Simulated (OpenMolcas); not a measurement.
**C6H12 (4-methyl-1-pentene): a chain of runs**

Wanted: a series of 13 runs (HF/ANO-XS-MB, CASSCF(2,2)/ANO-XS-VDZ, MC-PDFT[tPBE](2,2)/ANO-XS-VDZ, CASPT2[IPEA 0](2,2)/ANO-XS-VDZ, CASPT2(2,2)/ANO-XS-VDZ, CASPT2[IPEA 0.1](2,2)/ANO-XS-VDZ, CASPT2[IPEA 0.15](1,2)/ANO-XS-VDZ, CASPT2[IPEA 0.5](2,2)/ANO-XS-VDZ) of C6H12. 

The results are computed with OpenMolcas 26.06.

## (1) The molecule

C6H12 has 18 atoms, charge 0, and is taken as a singlet. SMILES: `C=CCC(C)C`. Geometry: relaxed at PBE0-D4/def2-TZVP. This is one conformer, not always the lowest.

Some bond lengths: C1–C2 1.326 Å, C2–C3 1.492 Å, C3–C4 1.537 Å, C4–C5 1.522 Å, C4–C6 1.521 Å, C1–H7 1.086 Å, C1–H8 1.084 Å, C2–H9 1.088 Å, C3–H10 1.097 Å, C3–H11 1.095 Å, C4–H12 1.097 Å, C5–H13 1.093 Å, C5–H14 1.094 Å, C5–H15 1.093 Å, C6–H16 1.093 Å, C6–H17 1.093 Å. Some angles: C1–C2–C3 124.9°, C2–C3–C4 114.6°, C3–C4–C5 112.2°, C3–C4–C6 111.5°, C5–C4–C6 111.1°, C1–C2–H9 118.5°, C3–C2–H9 116.6°, C2–C1–H7 121.3°, C2–C1–H8 121.7°, C2–C3–H10 108.9°.

## (2) The energy at HF/ANO-XS-MB (DKH2) (run 1)

The input, step1.input:

```
&GATEWAY
 BasisSet
 C.ANO-XS-MB....
 C1 -0.598400 0.083620 2.505530 angstrom
 C2 0.304460 -0.007190 1.538850 angstrom
 C3 0.262040 -0.993910 0.419860 angstrom
 C4 0.104050 -0.372110 -0.976910 angstrom
 C5 1.264560 0.546320 -1.333350 angstrom
 C6 -1.228550 0.346760 -1.120500 angstrom
 End of Basis
 BasisSet
 H.ANO-XS-MB....
 H7 -1.455280 -0.582660 2.542650 angstrom
 H8 -0.514230 0.820320 3.296260 angstrom
 H9 1.147120 0.681370 1.548820 angstrom
 H10 1.189020 -1.581000 0.429080 angstrom
 H11 -0.559950 -1.696410 0.592100 angstrom
 H12 0.114000 -1.209600 -1.685410 angstrom
 H13 1.275490 1.437960 -0.700570 angstrom
 H14 2.226990 0.040120 -1.217930 angstrom
 H15 1.186800 0.884930 -2.369440 angstrom
 H16 -1.295770 1.188000 -0.425420 angstrom
 H17 -2.066780 -0.322850 -0.909900 angstrom
 H18 -1.355550 0.736340 -2.133740 angstrom
 End of Basis
 Finite

&SEWARD
 Relativistic
 R02E00

&SCF
 PrOrbitals
 1 2

&LOCALISATION
 Occupied
 Freeze
 Pipek-Mezey

&LOCALISATION
 FileOrb
 $Project.LocOrb
 Virtual
 Pipek-Mezey
```

The run is started by

```console
export MOLCAS_MEM=1860
pymolcas step1.input > step1.log
```

What it wrote, shortened:

```text
--- Start Module: gateway ---
[...]
--- Stop Module: gateway /rc=_RC_ALL_IS_WELL_ ---
[...]
      Basis functions           42
[...]
       Convergence after  10 Iterations
[...]
::    Total SCF energy                               -233.6114099047
[...]
      Total spin, S                                     0.0000000000
[...]
      Total electronic charge=   48.000000
      Total            charge=   -0.000000
[...]
      Dipole Moment (debye):
      Origin of the operator (angstrom)=    0.0141   -0.0518    0.1351
                   X=  1.3961E-01               Y= -1.4401E-01               Z= -3.6439E-01           Total=  4.1594E-01
      Quadrupole Moment (debye*angstrom):
[...]
--- Start Module: localisation ---
[...]
--- Stop Module: localisation /rc=_RC_ALL_IS_WELL_ ---
--- Start Module: localisation ---
[...]
--- Stop Module: localisation /rc=_RC_ALL_IS_WELL_ ---
[...]
```

Wall time 2 s (1 thread of Intel Xeon 6975P-C (Granite Rapids), shared host); peak memory 0.38 GiB.

## (3) A single-point energy at CASSCF(2,2)/ANO-XS-VDZ (DKH2, RICD fitting) (run 2)

The input, step2.input:

```
&gateway
basisset
C.ANO-XS-MB....
C1 -0.598400 0.083620 2.505530 angstrom
C2 0.304460 -0.007190 1.538850 angstrom
C3 0.262040 -0.993910 0.419860 angstrom
C4 0.104050 -0.372110 -0.976910 angstrom
C5 1.264560 0.546320 -1.333350 angstrom
C6 -1.228550 0.346760 -1.120500 angstrom
End of Basis
basisset
H.ANO-XS-MB....
H7 -1.455280 -0.582660 2.542650 angstrom
H8 -0.514230 0.820320 3.296260 angstrom
H9 1.147120 0.681370 1.548820 angstrom
H10 1.189020 -1.581000 0.429080 angstrom
H11 -0.559950 -1.696410 0.592100 angstrom
H12 0.114000 -1.209600 -1.685410 angstrom
H13 1.275490 1.437960 -0.700570 angstrom
H14 2.226990 0.040120 -1.217930 angstrom
H15 1.186800 0.884930 -2.369440 angstrom
H16 -1.295770 1.188000 -0.425420 angstrom
H17 -2.066780 -0.322850 -0.909900 angstrom
H18 -1.355550 0.736340 -2.133740 angstrom
End of Basis
finite
&seward
relativistic=R02E00
&rasscf
fileorb=$CurrDir/step1.LocOrb
alter=2
1 7 24
1 25 30
spin=1
nactel=2 0 0
inactive=23
ras2=2
orblisting=Nothing
>>> COPY $Project.RunFile RUNFIL1
>>> COPY $Project.RasOrb INPORB
&gateway
basisset
C.ANO-XS-VDZ....
C1 -0.598400 0.083620 2.505530 angstrom
C2 0.304460 -0.007190 1.538850 angstrom
C3 0.262040 -0.993910 0.419860 angstrom
C4 0.104050 -0.372110 -0.976910 angstrom
C5 1.264560 0.546320 -1.333350 angstrom
C6 -1.228550 0.346760 -1.120500 angstrom
End of Basis
basisset
H.ANO-XS-VDZ....
H7 -1.455280 -0.582660 2.542650 angstrom
H8 -0.514230 0.820320 3.296260 angstrom
H9 1.147120 0.681370 1.548820 angstrom
H10 1.189020 -1.581000 0.429080 angstrom
H11 -0.559950 -1.696410 0.592100 angstrom
H12 0.114000 -1.209600 -1.685410 angstrom
H13 1.275490 1.437960 -0.700570 angstrom
H14 2.226990 0.040120 -1.217930 angstrom
H15 1.186800 0.884930 -2.369440 angstrom
H16 -1.295770 1.188000 -0.425420 angstrom
H17 -2.066780 -0.322850 -0.909900 angstrom
H18 -1.355550 0.736340 -2.133740 angstrom
End of Basis
ricd
finite
&seward
relativistic=R02E00
>>> COPY $Project.RunFile RUNFIL2
&expbas
&rasscf
fileorb=$Project.ExpOrb
spin=1
nactel=2 0 0
inactive=23
ras2=2
orblisting=Nothing
```

The run is started by

```console
export MOLCAS_MEM=1860
pymolcas step2.input > step2.log
```

What it wrote, shortened:

```text
--- Start Module: gateway ---
[...]
--- Stop Module: gateway /rc=_RC_ALL_IS_WELL_ ---
[...]
      Basis functions           42
[...]
      Number of active orbitals                  2
[...]
      Spin quantum number                      0.0
[...]
      Active orbitals                            2
[...]
      Number of CSFs                             3
[...]
      Number of root(s) required                 1
[...]
      Convergence after  9 iterations
[...]
      printout of CI-coefficients larger than  0.05 for root  1
      energy=    -233.623730
      conf/sym  11     Coeff  Weight
             1  20   0.99600 0.99202
             3  02  -0.08935 0.00798
      Natural orbitals and occupation numbers for root  1
      sym 1:   1.984032   0.015968
      ************************************************************************************************************************
      *                                                    Final results                                                     *
[...]
::    RASSCF root number  1 Total energy:   -233.62372979
[...]
      Basis functions           78
[...]
--- Start Module: expbas ---
[...]
--- Stop Module: expbas /rc=_RC_ALL_IS_WELL_ ---
--- Start Module: rasscf ---
[...]
      Convergence after 11 iterations
[...]
      Natural orbitals and occupation numbers for root  1
      sym 1:   1.982768   0.017232
      ************************************************************************************************************************
      *                                                    Final results                                                     *
[...]
::    RASSCF root number  1 Total energy:   -234.18137092
[...]
      Total electronic charge=   48.000000
      Total            charge=   -0.000000
[...]
      Dipole Moment (debye):
      Origin of the operator (angstrom)=    0.0141   -0.0518    0.1351
                   X=  1.4911E-01               Y= -7.6836E-02               Z= -3.2943E-01           Total=  3.6968E-01
      Quadrupole Moment (debye*angstrom):
[...]
--- Stop Module: rasscf /rc=_RC_ALL_IS_WELL_ ---
[...]
```

Run time: 4.2 s. Hardware: 1 thread of Intel Xeon 6975P-C (Granite Rapids), shared host; peak memory 0.38 GiB.

## (4) The energy at MC-PDFT[tPBE](2,2)/ANO-XS-VDZ (DKH2, RICD fitting) (run 3)

The input, step3.input:

```
&GATEWAY
 BasisSet
 C.ANO-XS-VDZ....
 C1 -0.598400 0.083620 2.505530 angstrom
 C2 0.304460 -0.007190 1.538850 angstrom
 C3 0.262040 -0.993910 0.419860 angstrom
 C4 0.104050 -0.372110 -0.976910 angstrom
 C5 1.264560 0.546320 -1.333350 angstrom
 C6 -1.228550 0.346760 -1.120500 angstrom
 End of Basis
 BasisSet
 H.ANO-XS-VDZ....
 H7 -1.455280 -0.582660 2.542650 angstrom
 H8 -0.514230 0.820320 3.296260 angstrom
 H9 1.147120 0.681370 1.548820 angstrom
 H10 1.189020 -1.581000 0.429080 angstrom
 H11 -0.559950 -1.696410 0.592100 angstrom
 H12 0.114000 -1.209600 -1.685410 angstrom
 H13 1.275490 1.437960 -0.700570 angstrom
 H14 2.226990 0.040120 -1.217930 angstrom
 H15 1.186800 0.884930 -2.369440 angstrom
 H16 -1.295770 1.188000 -0.425420 angstrom
 H17 -2.066780 -0.322850 -0.909900 angstrom
 H18 -1.355550 0.736340 -2.133740 angstrom
 End of Basis
 RICD
 Finite

&SEWARD
 Relativistic
 R02E00

&RASSCF
 FileOrb
 $CurrDir/step2.RasOrb
 Spin
 1
 Nactel
 2 0 0
 Inactive
 23
 Ras2
 2
 OrbListing
 Nothing

&MCPDFT
 KSDFT
 T:PBE
```

The run is started by

```console
export MOLCAS_MEM=1860
pymolcas step3.input > step3.log
```

What it wrote, shortened:

```text
--- Start Module: gateway ---
[...]
--- Stop Module: gateway /rc=_RC_ALL_IS_WELL_ ---
[...]
      Basis functions           78
[...]
--- Start Module: rasscf ---
[...]
      Number of active orbitals                  2
[...]
      Spin quantum number                      0.0
[...]
      Active orbitals                            2
[...]
      Number of CSFs                             3
[...]
      Number of root(s) required                 1
[...]
      Convergence after  4 iterations
[...]
      printout of CI-coefficients larger than  0.05 for root  1
      energy=    -234.181371
      conf/sym  11     Coeff  Weight
             1  20   0.99568 0.99138
             3  02  -0.09282 0.00862
      Natural orbitals and occupation numbers for root  1
      sym 1:   1.982768   0.017232
      ************************************************************************************************************************
      *                                                    Final results                                                     *
[...]
::    RASSCF root number  1 Total energy:   -234.18137092
[...]
      Total electronic charge=   48.000000
      Total            charge=   -0.000000
[...]
      Dipole Moment (debye):
      Origin of the operator (angstrom)=    0.0141   -0.0518    0.1351
                   X=  1.4911E-01               Y= -7.6816E-02               Z= -3.2940E-01           Total=  3.6965E-01
      Quadrupole Moment (debye*angstrom):
[...]
--- Stop Module: rasscf /rc=_RC_ALL_IS_WELL_ ---
--- Start Module: mcpdft ---
[...]
 ###    WARNING: Deprecation warning: KSDF should be replaced                ###
 ###    with FUNC keyword                                                    ###
 ###############################################################################
[...]
::    MCPDFT root number  1 Total energy:   -235.52757823
--- Stop Module: mcpdft /rc=_RC_ALL_IS_WELL_ ---
[...]
```

Run time: 3.3 s. Hardware: 1 thread of Intel Xeon 6975P-C (Granite Rapids), shared host; peak memory 0.082 GiB.

Runs 4 to 12 aren't shown in full; the table further down has their settings and results.

[end of part 1 of 2]
